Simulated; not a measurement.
Molecule: boron oxyfluoride, BOF, charge 0, multiplicity 1. SMILES: O=BF
Geometry: optimised at B3LYP-D3(BJ)/def2-TZVP.

Wanted: enthalpy of formation at 298 K, in kcal/mol. Terms: no dispersion term unless named; open shells spin-unrestricted; no spin-orbit coupling; non-relativistic. Ab initio and DFT rows: single points at B3LYP-D3(BJ) geometries, with unscaled harmonic terms from B3LYP/6-31G* at its own minima, enthalpies of formation by atomisation with measured atoms.

| species | coefficient | E at HF/3-21G, Eh | E at wB97X-V/def2-TZVPD, Eh | H(298 K) - E, kcal/mol |
|---|---|---|---|---|
| O=BF | +1 | -197.98259 | -200.02285 | 8.34 |
| B atom | -1 | -24.38976 | -24.65384 | - |
| F atom | -1 | -98.84501 | -99.73522 | - |
| O atom | -1 | -74.39366 | -75.06921 | - |

The atoms take no thermal term, since their enthalpies of formation at 0 K are used: the result is the sum of coefficient times E, plus the molecule's thermal term, plus number times (enthalpy of formation minus H(298) - H(0)) over the atoms. Measured values of the atoms (G2/97 table in ASE), kcal/mol:

```json
[
 {"atom": "B", "number": "1", "enthalpy of formation of the gas at 0 K": "136.20", "H(298) - H(0) of the element's standard state": "0.29"},
 {"atom": "F", "number": "1", "enthalpy of formation of the gas at 0 K": "18.47", "H(298) - H(0) of the element's standard state": "1.05"},
 {"atom": "O", "number": "1", "enthalpy of formation of the gas at 0 K": "58.99", "H(298) - H(0) of the element's standard state": "1.04"}
]
```

Measured values: CRC Handbook, as tabulated in the package chemicals; they hold spin-orbit and core effects, anharmonicity. For O=BF (enthalpy of formation at 298 K) the tabulated value and CCSD(T)/CBS(aug-cc-pVTZ,aug-cc-pVQZ) part by 7.7 kcal/mol: another conformer or state, missing terms or a fault of the table's entry are possible.  Value to compare with, the measured value: -145.1 kcal/mol. 1 Eh = 627.5095 kcal/mol.

**Question.** Work the quantity out at each level, and compare with the measured value.

**Answer.** 
- HF/3-21G: the sum of coefficient times E is -0.35416 Eh, or -222.24 kcal/mol; the thermal terms add 8.34; the atoms' measured terms add 211.28. Result: -2.6 kcal/mol. Its error against the measured value is 142.5 kcal/mol.
- wB97X-V/def2-TZVPD: the sum of coefficient times E is -0.56458 Eh, or -354.28 kcal/mol; the thermal terms add 8.34; the atoms' measured terms add 211.28. Result: -134.7 kcal/mol. Its error against the measured value is 10.4 kcal/mol.
